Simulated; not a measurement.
CH$_{3}$O, charge +1, triplet, at a GFN2-xTB geometry of the parent state (a state made from the parent by changing its charge; the spin is typed, not shown lowest); B3LYP/STO-3G.

The input:
Input:
```yaml
crystal:
  periodic: [false, false, false]
  atoms:
    - {symbol: C, position_ang: [0.00737565, -0.54258092, -0.03551608]}
    - {symbol: O, position_ang: [-0.02399647, 0.76721111, 0.02617374]}
    - {symbol: H, position_ang: [1.05649778, -0.91275134, 0.04462160]}
    - {symbol: H, position_ang: [-0.43522191, -0.98812215, 0.88627883]}
    - {symbol: H, position_ang: [-0.47355799, -0.98132992, -0.92719387]}
basis:
  gaussian:
    orbitals: STO-3G
hamiltonian:
  xc: b3lyp
total_charge: 1
magnetization: {spin_polarized: true, initial_magnetization: 2}
```

What the program printed (banner, timings and long lists left out):

```
Functional definition: B3LYP
181 factors; integrals over basis functions are off by at most 1.5e-5 eV
mean field evaluation 1: about -3078.6620 eV, gradient 1.5e1 eV
mean field evaluation 2: about -3077.9889 eV, gradient 2.0e1 eV
mean field evaluation 4: about -3080.6205 eV, gradient 9.9e-1 eV
mean field evaluation 8: about -3080.5982 eV, gradient 4.7e-3 eV
mean field -3080.59822130 eV, -113.2098965284 hartree, gradient 2.6e-5 eV, S^2 2.005584; 0 other end points of the search recorded, 0 dependent functions left out
reference -3080.59834869 eV, -113.2099012098 hartree; 9, 7 occupied and 4, 6 virtual orbitals, 181 factors
Total energy: -3080.59834869 eV, -113.2099012098 hartree
```
